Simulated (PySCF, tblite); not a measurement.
C5H10O.
SMILES with atom numbers: `[CH3:1][CH2:2]/[CH:3]=[CH:4]/[O:5][CH3:6]` (hydrogens: H7, H8, H9 on C1; H10, H11 on C2; H12 on C3; H13 on C4; H14, H15, H16 on C6)

Computed with GFN2-xTB (tblite), gas phase: Langevin dynamics at 600 K from the optimised GFN2-xTB geometry, time step 0.5 fs, friction 0.01 fs⁻¹, 2000 steps. Over the second half of the run the saved frames average 603 K.

Frame at 250 fs, instantaneous temperature 548 K:
```
atom  x, y, z in Å
C1     -2.148    0.964   -0.858
C2     -2.088   -0.360   -0.077
C3     -0.984   -0.358    0.869
C4     -0.091   -1.357    0.813
O5      1.123   -1.584    1.452
C6      1.821   -0.530    2.137
H7     -1.184    1.518   -1.076
H8     -2.845    0.847   -1.727
H9     -2.472    1.760   -0.140
H10    -2.027   -1.161   -0.856
H11    -3.137   -0.476    0.329
H12    -0.922    0.605    1.501
H13    -0.266   -2.139    0.121
H14     2.485   -0.949    2.929
H15     2.420   -0.006    1.425
H16     1.041    0.041    2.520
```

Frame at 425 fs, instantaneous temperature 414 K:
```
atom  x, y, z in Å
C1     -2.779    0.909   -0.265
C2     -2.786   -0.181    0.777
C3     -1.336   -0.361    1.350
C4     -0.818   -1.593    1.374
O5      0.327   -2.005    1.849
C6      1.053   -1.172    2.745
H7     -1.999    0.584   -1.027
H8     -3.880    0.976   -0.752
H9     -2.554    1.969    0.148
H10    -3.032   -0.970    0.121
H11    -3.369    0.209    1.675
H12    -0.803    0.358    1.971
H13    -1.341   -2.357    0.829
H14     2.035   -1.662    2.951
H15     1.316   -0.211    2.333
H16     0.501   -1.029    3.654
```

Frame at 625 fs, instantaneous temperature 612 K:
```
atom  x, y, z in Å
C1     -1.959    1.085   -0.231
C2     -2.588    0.246    0.930
C3     -1.486   -0.584    1.505
C4     -0.829   -1.616    0.939
O5      0.285   -2.259    1.273
C6      1.286   -1.654    2.141
H7     -1.620    0.395   -0.971
H8     -2.726    1.731   -0.893
H9     -1.211    1.781    0.112
H10    -3.451   -0.326    0.545
H11    -2.866    0.959    1.744
H12    -0.842   -0.055    2.310
H13    -1.560   -2.322    0.466
H14     2.271   -1.897    1.717
H15     1.183   -0.644    2.349
H16     1.238   -2.206    3.157
```

Frame at 800 fs, instantaneous temperature 603 K:
```
atom  x, y, z in Å
C1     -1.522    0.999    0.143
C2     -1.839    0.866    1.632
C3     -0.775   -0.251    2.239
C4     -0.566   -1.399    1.609
O5      0.366   -2.345    1.884
C6      1.040   -2.397    3.088
H7     -1.890    0.113   -0.388
H8     -2.094    1.856   -0.205
H9     -0.486    1.119   -0.023
H10    -2.897    0.583    1.627
H11    -1.782    1.829    2.207
H12    -0.282    0.216    3.068
H13    -1.153   -1.649    0.707
H14     1.774   -3.296    2.954
H15     1.467   -1.357    3.267
H16     0.447   -2.596    3.961
```

Frame at 1000 fs, instantaneous temperature 640 K:
```
atom  x, y, z in Å
C1      0.022    2.027    0.803
C2     -0.900    1.515    1.897
C3     -0.674    0.030    2.234
C4     -1.075   -0.788    1.272
O5     -1.060   -2.219    1.289
C6     -0.745   -2.759    2.546
H7     -0.129    1.425   -0.019
H8      0.147    3.100    0.650
H9      1.102    1.641    1.055
H10    -1.974    1.541    1.597
H11    -0.860    2.098    2.766
H12    -0.088   -0.315    3.084
H13    -1.637   -0.660    0.373
H14    -0.992   -3.809    2.507
H15     0.342   -2.593    3.066
H16    -1.279   -2.184    3.292
```

Q: What do single points at PBE0/pcSseg-1 (PySCF, gas phase) give on these frames?

A: 
```
t (fs)  GFN2-xTB E above start (eV)  DFT E above lowest frame (eV)  HOMO (eV)  LUMO (eV)  dipole (D)
   250                         0.95                           0.00      -6.30       0.81        1.31
   425                         1.09                           0.12      -6.23       1.06        1.30
   625                         1.16                           0.33      -6.11       0.53        1.42
   800                         0.93                           0.05      -6.40       0.85        0.89
  1000                         1.22                           0.32      -6.69       0.52        1.16
```

The two levels order the frames alike by energy but for pairs within 0.08 eV at one level; measured from each level's lowest frame they differ by 0.10 eV at most. The HOMO–LUMO gap runs from 6.64 to 7.29 eV. These are instantaneous structures, not minima.

Q: And the isotropic GIAO shieldings (ppm) from the same runs?

A: 
```json
{"atom": "C1", "250 fs": "161.4", "425 fs": "146.3", "625 fs": "153.6", "800 fs": "167.5", "1000 fs": "166.0", "mean": "159.0", "range": "21.2"}
{"atom": "C2", "250 fs": "155.7", "425 fs": "152.0", "625 fs": "159.0", "800 fs": "151.8", "1000 fs": "165.8", "mean": "156.9", "range": "14.0"}
{"atom": "C3", "250 fs": "77.2", "425 fs": "75.5", "625 fs": "64.1", "800 fs": "72.3", "1000 fs": "76.7", "mean": "73.2", "range": "13.1"}
{"atom": "C4", "250 fs": "28.8", "425 fs": "29.1", "625 fs": "29.5", "800 fs": "31.5", "1000 fs": "17.6", "mean": "27.3", "range": "13.9"}
{"atom": "O5", "250 fs": "230.2", "425 fs": "235.1", "625 fs": "223.8", "800 fs": "236.2", "1000 fs": "192.6", "mean": "223.6", "range": "43.6"}
{"atom": "C6", "250 fs": "130.5", "425 fs": "132.7", "625 fs": "130.0", "800 fs": "126.9", "1000 fs": "125.1", "mean": "129.0", "range": "7.6"}
{"atom": "H7", "250 fs": "29.6", "425 fs": "28.8", "625 fs": "31.2", "800 fs": "30.2", "1000 fs": "31.9", "mean": "30.3", "range": "3.1"}
{"atom": "H8", "250 fs": "29.4", "425 fs": "27.6", "625 fs": "28.2", "800 fs": "30.4", "1000 fs": "30.2", "mean": "29.2", "range": "2.8"}
{"atom": "H9", "250 fs": "29.6", "425 fs": "28.3", "625 fs": "30.3", "800 fs": "31.4", "1000 fs": "29.2", "mean": "29.8", "range": "3.1"}
{"atom": "H10", "250 fs": "29.1", "425 fs": "29.2", "625 fs": "29.0", "800 fs": "29.2", "1000 fs": "29.2", "mean": "29.1", "range": "0.2"}
{"atom": "H11", "250 fs": "28.4", "425 fs": "27.4", "625 fs": "28.8", "800 fs": "29.1", "1000 fs": "30.9", "mean": "28.9", "range": "3.5"}
{"atom": "H12", "250 fs": "25.8", "425 fs": "26.6", "625 fs": "25.6", "800 fs": "26.0", "1000 fs": "26.0", "mean": "26.0", "range": "1.0"}
{"atom": "H13", "250 fs": "25.3", "425 fs": "25.1", "625 fs": "24.2", "800 fs": "24.5", "1000 fs": "24.5", "mean": "24.7", "range": "1.1"}
{"atom": "H14", "250 fs": "27.4", "425 fs": "27.3", "625 fs": "27.5", "800 fs": "25.8", "1000 fs": "27.6", "mean": "27.1", "range": "1.8"}
{"atom": "H15", "250 fs": "28.6", "425 fs": "28.3", "625 fs": "28.4", "800 fs": "26.7", "1000 fs": "26.1", "mean": "27.6", "range": "2.5"}
{"atom": "H16", "250 fs": "28.4", "425 fs": "28.8", "625 fs": "26.9", "800 fs": "28.5", "1000 fs": "28.4", "mean": "28.2", "range": "1.9"}
```

What follows is the cost of the whole dynamics run. On an Intel Xeon Platinum 8259CL at 2.50 GHz with one thread, shared host with 96 logical CPUs at a one-minute load of 61, this took 14 s wall and 0.18 GiB of memory at its peak.
